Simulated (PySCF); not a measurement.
# MP2/6-311G(d,p) run of C2HCl2F (SMILES FC=C(Cl)Cl)

Aim: the vertical ionisation energy of C2HCl2F at MP2/6-311G**, from 2 runs. 

The results are computed with PySCF 2.14.0.

### 1 Starting point

The species is C2HCl2F (6 atoms), meant as a singlet with charge 0. As SMILES, `FC=C(Cl)Cl`. The shape is that of a GFN2-xTB optimisation.

Bond lengths: F1–C2 1.336 Å, C2–C3 1.329 Å, C3–Cl4 1.714 Å, C3–Cl5 1.714 Å, C2–H6 1.079 Å. Angles: F1–C2–C3 121.8°, C2–C3–Cl4 123.7°, C2–C3–Cl5 120.2°, Cl4–C3–Cl5 116.1°, F1–C2–H6 113.4°, C3–C2–H6 124.8°.

### 2 The energy at MP2/6-311G(d,p)

Contents of input.py:

```python
# ctk1b6630
from pyscf import gto, scf, mp

mol = gto.M(
    atom='''
F        0.377390      -1.455220       1.030310
C        0.337900      -0.177220       0.642990
C       -0.250130       0.193360      -0.490060
Cl      -1.011930      -0.900910      -1.567580
Cl      -0.276230       1.844560      -0.948520
H        0.823010       0.495430       1.332860
''',
    basis='6-311g**',
    max_memory=1860,
    verbose=4,
)

myscf = scf.RHF(mol)
myscf.conv_tol = 1e-10
myscf.kernel()
if not myscf.converged:
    myscf = myscf.newton().run(myscf.mo_coeff, myscf.mo_occ)

pt = mp.MP2(myscf, frozen=13).run()
energy = pt.e_tot
print('E = %.10f Eh' % energy)
```

Launch:

```sh
$ OMP_NUM_THREADS=1 python input.py
```

What it wrote:

```text
PySCF version 2.14.0

[INPUT] num. atoms = 6
[INPUT] num. electrons = 56
[INPUT] charge = 0
[INPUT] spin (= nelec alpha-beta = 2S) = 0
[INPUT] symmetry False subgroup None
[INPUT] Mole.unit = angstrom
[INPUT] Symbol           X                Y                Z      unit          X                Y                Z       unit  Magmom
[INPUT]  1 F      0.377390000000  -1.455220000000   1.030310000000 AA    0.713163742150  -2.749967250990   1.947003723401 Bohr   0.0
[INPUT]  2 C      0.337900000000  -0.177220000000   0.642990000000 AA    0.638538457491  -0.334897263795   1.215075000834 Bohr   0.0
[INPUT]  3 C     -0.250130000000   0.193360000000  -0.490060000000 AA   -0.472677195537   0.365397443446  -0.926079184604 Bohr   0.0
[INPUT]  4 Cl    -1.011930000000  -0.900910000000  -1.567580000000 AA   -1.912270557231  -1.702473162882  -2.962296878346 Bohr   0.0
[INPUT]  5 Cl    -0.276230000000   1.844560000000  -0.948520000000 AA   -0.521999047389   3.485713220328  -1.792443023672 Bohr   0.0
[INPUT]  6 H      0.823010000000   0.495430000000   1.332860000000 AA    1.555263497778   0.936227013893   2.518740362388 Bohr   0.0

nuclear repulsion = 264.118212555583
number of shells = 52
number of NR pGTOs = 197
number of NR cGTOs = 112
basis = 6-311g**
ecp = {}

******** <class 'pyscf.scf.hf.RHF'> ********
method = RHF
initial guess = minao
damping factor = 0
level_shift factor = 0
DIIS = <class 'pyscf.scf.diis.CDIIS'>
diis_start_cycle = 1
diis_space = 8
diis_damp = 0
SCF conv_tol = 1e-10
SCF conv_tol_grad = None
SCF max_cycles = 50
direct_scf = True
direct_scf_tol = 1e-13
Set gradient conv threshold to 1e-05
Initial guess from minao.
init E= -1095.66341500273
  HOMO = -0.202134397172642  LUMO = 0.0690621514112168  gap/eV = 7.37963
cycle= 1 E= -1094.63202181913  delta_E= 1.03  |g|= 0.696  |ddm|= 2.27
  HOMO = -0.445574683161723  LUMO = 0.0198837379480264  gap/eV = 12.66577
cycle= 2 E= -1094.70946530508  delta_E= -0.0774  |g|= 0.485  |ddm|= 0.964
  HOMO = -0.382048348179214  LUMO = 0.120965769961246  gap/eV = 13.68771
cycle= 3 E= -1094.75795255465  delta_E= -0.0485  |g|= 0.0623  |ddm|= 0.488
  HOMO = -0.375770791964443  LUMO = 0.131487711555925  gap/eV = 13.80321
cycle= 4 E= -1094.7595443932  delta_E= -0.00159  |g|= 0.0249  |ddm|=  0.1
  HOMO = -0.378254000619949  LUMO = 0.129323014385443  gap/eV = 13.81187
cycle= 5 E= -1094.75976312878  delta_E= -0.000219  |g|= 0.00573  |ddm|= 0.0437
  HOMO = -0.37821696849269  LUMO = 0.129625317419352  gap/eV = 13.81909
cycle= 6 E= -1094.75978558464  delta_E= -2.25e-05  |g|= 0.00251  |ddm|= 0.0145
  HOMO = -0.377968073787292  LUMO = 0.129892207053024  gap/eV = 13.81958
cycle= 7 E= -1094.75978837142  delta_E= -2.79e-06  |g|= 0.000674  |ddm|= 0.00576
  HOMO = -0.377975440386674  LUMO = 0.129896965381661  gap/eV = 13.81991
cycle= 8 E= -1094.75978858268  delta_E= -2.11e-07  |g|= 0.000258  |ddm|= 0.00139
  HOMO = -0.377958019907548  LUMO = 0.129922423465476  gap/eV = 13.82013
cycle= 9 E= -1094.75978860757  delta_E= -2.49e-08  |g|= 6.45e-05  |ddm|= 0.000418
  HOMO = -0.377956303116628  LUMO = 0.129920815205573  gap/eV = 13.82004
cycle= 10 E= -1094.7597886106  delta_E= -3.03e-09  |g|= 2.2e-05  |ddm|= 0.000153
  HOMO = -0.377957869956383  LUMO = 0.129918271146186  gap/eV = 13.82001
cycle= 11 E= -1094.759788611  delta_E= -4.04e-10  |g|= 4.73e-06  |ddm|= 6.6e-05
  HOMO = -0.377957378803248  LUMO = 0.129918528763357  gap/eV = 13.82001
cycle= 12 E= -1094.75978861102  delta_E= -1.41e-11  |g|= 1.48e-06  |ddm|= 1.39e-05
  HOMO = -0.377957716758085  LUMO = 0.129918086724535  gap/eV = 13.82000
Extra cycle  E= -1094.75978861102  delta_E= -4.09e-12  |g|= 9.54e-07  |ddm|= 2.12e-06
converged SCF energy = -1094.75978861102

******** <class 'pyscf.mp.mp2.RMP2'> ********
nocc = 15, nmo = 99
frozen orbitals 13
E(RMP2) = -1095.51325491169  E_corr = -0.75346630066995
E(SCS-RMP2) = -1095.48928849215  E_corr = -0.729499881134961
E_corr(same-spin) = -0.201530399618054
E_corr(oppo-spin) = -0.551935901051897
E = -1095.5132549117 Eh
```

Run time: 3.9 s. Hardware: 1 thread of Arm Neoverse V1, shared host; peak memory 0.34 GiB.

### 3 The doublet cation

Contents of mol.xyz:

```xyz
6

F      0.377390    -1.455220     1.030310
C      0.337900    -0.177220     0.642990
C     -0.250130     0.193360    -0.490060
Cl    -1.011930    -0.900910    -1.567580
Cl    -0.276230     1.844560    -0.948520
H      0.823010     0.495430     1.332860
```

Contents of input.py:

```python
from pyscf import gto, mp

molecule = gto.M(
    atom='mol.xyz',
    verbose=4,
    spin=1,
    basis='6-311g**',
    charge=1,
    max_memory=1860,
)

calc0 = molecule.UHF()
calc0.conv_tol = 1e-10
calc0.kernel()
if not calc0.converged:
    calc0 = calc0.newton().run(calc0.mo_coeff, calc0.mo_occ)

pt = mp.MP2(calc0, frozen=13).run()
e_tot = pt.e_tot
print('Final energy', e_tot)
```

Launch:

```sh
$ OMP_NUM_THREADS=1 python input.py
```

What it wrote:

```text
PySCF version 2.14.0

[INPUT] num. atoms = 6
[INPUT] num. electrons = 55
[INPUT] charge = 1
[INPUT] spin (= nelec alpha-beta = 2S) = 1
[INPUT] symmetry False subgroup None
[INPUT] Mole.unit = angstrom
[INPUT] Symbol           X                Y                Z      unit          X                Y                Z       unit  Magmom
[INPUT]  1 F      0.377390000000  -1.455220000000   1.030310000000 AA    0.713163742150  -2.749967250990   1.947003723401 Bohr   0.0
[INPUT]  2 C      0.337900000000  -0.177220000000   0.642990000000 AA    0.638538457491  -0.334897263795   1.215075000834 Bohr   0.0
[INPUT]  3 C     -0.250130000000   0.193360000000  -0.490060000000 AA   -0.472677195537   0.365397443446  -0.926079184604 Bohr   0.0
[INPUT]  4 Cl    -1.011930000000  -0.900910000000  -1.567580000000 AA   -1.912270557231  -1.702473162882  -2.962296878346 Bohr   0.0
[INPUT]  5 Cl    -0.276230000000   1.844560000000  -0.948520000000 AA   -0.521999047389   3.485713220328  -1.792443023672 Bohr   0.0
[INPUT]  6 H      0.823010000000   0.495430000000   1.332860000000 AA    1.555263497778   0.936227013893   2.518740362388 Bohr   0.0

nuclear repulsion = 264.118212555583
number of shells = 52
number of NR pGTOs = 197
number of NR cGTOs = 112
basis = 6-311g**
ecp = {}

******** <class 'pyscf.scf.uhf.UHF'> ********
method = UHF
initial guess = minao
damping factor = 0
level_shift factor = 0
DIIS = <class 'pyscf.scf.diis.CDIIS'>
diis_start_cycle = 1
diis_space = 8
diis_damp = 0
SCF conv_tol = 1e-10
SCF conv_tol_grad = None
SCF max_cycles = 50
direct_scf = True
direct_scf_tol = 1e-13
number electrons alpha = 28  beta = 27
Set gradient conv threshold to 1e-05
init E= -1095.66341500273
[... the frontier-level lines of each cycle are left out ...]

cycle= 1 E= -1094.14499353708  delta_E= 1.52  |g|= 0.697  |ddm|= 1.58
cycle= 2 E= -1094.27490752912  delta_E= -0.13  |g|= 0.574  |ddm|= 1.13
cycle= 3 E= -1094.41912652948  delta_E= -0.144  |g|= 0.0661  |ddm|= 0.536
cycle= 4 E= -1094.4221033718  delta_E= -0.00298  |g|= 0.0226  |ddm|= 0.0841
cycle= 5 E= -1094.42268244972  delta_E= -0.000579  |g|= 0.00852  |ddm|= 0.0411
cycle= 6 E= -1094.42280118257  delta_E= -0.000119  |g|= 0.00467  |ddm|= 0.0148
cycle= 7 E= -1094.42284498858  delta_E= -4.38e-05  |g|= 0.00235  |ddm|= 0.00873
cycle= 8 E= -1094.42286316416  delta_E= -1.82e-05  |g|= 0.00118  |ddm|= 0.00711
cycle= 9 E= -1094.42286678388  delta_E= -3.62e-06  |g|= 0.000504  |ddm|= 0.00356
cycle= 10 E= -1094.42286758132  delta_E= -7.97e-07  |g|= 0.000129  |ddm|= 0.00213
cycle= 11 E= -1094.42286761709  delta_E= -3.58e-08  |g|= 4.79e-05  |ddm|= 0.000386
cycle= 12 E= -1094.42286762205  delta_E= -4.96e-09  |g|= 2.51e-05  |ddm|= 0.000124
cycle= 13 E= -1094.42286762336  delta_E= -1.32e-09  |g|= 1.43e-05  |ddm|= 5.62e-05
cycle= 14 E= -1094.42286762392  delta_E= -5.53e-10  |g|= 6.81e-06  |ddm|= 4.46e-05
cycle= 15 E= -1094.42286762407  delta_E= -1.53e-10  |g|= 3.65e-06  |ddm|= 2.42e-05
cycle= 16 E= -1094.42286762411  delta_E= -3.87e-11  |g|= 1.94e-06  |ddm|= 1.2e-05
Extra cycle  E= -1094.42286762412  delta_E= -1.09e-11  |g|= 1.34e-06  |ddm|= 2.56e-06
converged SCF energy = -1094.42286762412  <S^2> = 0.75805651  2S+1 = 2.0080403

******** <class 'pyscf.mp.ump2.UMP2'> ********
nocc = (np.int64(15), np.int64(14)), nmo = (99, 99)
frozen orbitals 13
E(UMP2) = -1095.1535135434  E_corr = -0.730645919275599
E(SCS-UMP2) = -1095.12810990101  E_corr = -0.705242276888874
E_corr(same-spin) = -0.197922491817514
E_corr(oppo-spin) = -0.532723427458086
Final energy -1095.1535135433965
```

Run time: 7.8 s. Hardware: 1 thread of Arm Neoverse V1, shared host; peak memory 0.36 GiB.

### 4 What came out

Level: MP2/6-311G**, 13 core orbitals frozen.

| quantity | value |
| --- | --- |
| singlet C2HCl2F: total energy | -1095.51325 Eh |
| singlet C2HCl2F: dipole moment (Hartree–Fock density) | 1.57 D |
| singlet C2HCl2F: HOMO energy (Hartree–Fock orbitals) | -10.28 eV |
| singlet C2HCl2F: LUMO energy (Hartree–Fock orbitals) | 3.54 eV |
| singlet C2HCl2F: HOMO–LUMO gap (Hartree–Fock orbitals) | 13.82 eV |
| singlet C2HCl2F: correlation energy (13 core orbitals frozen) | -753.5 mEh |
| doublet cation: total energy | -1095.15351 Eh |
| doublet cation: HOMO energy (Hartree–Fock orbitals) (highest over α and β) | -18.15 eV |
| doublet cation: LUMO energy (Hartree–Fock orbitals) (lowest over α and β) | -8.02 eV |
| doublet cation: correlation energy (13 core orbitals frozen) | -730.6 mEh |
| doublet cation: ⟨S²⟩ of the reference determinant | 0.758 |
| vertical ionisation energy (to the doublet cation) | 9.789 eV |

**Reading.** The vertical ionisation energy comes to 9.79 eV (226 kcal/mol). Mulliken charges (singlet C2HCl2F) of the mean-field density run from -0.28 on C3 to +0.37 on C2; they depend strongly on the basis. Mulliken charges (doublet cation) of the mean-field density run from -0.19 on C3 to +0.56 on C2; they depend strongly on the basis.
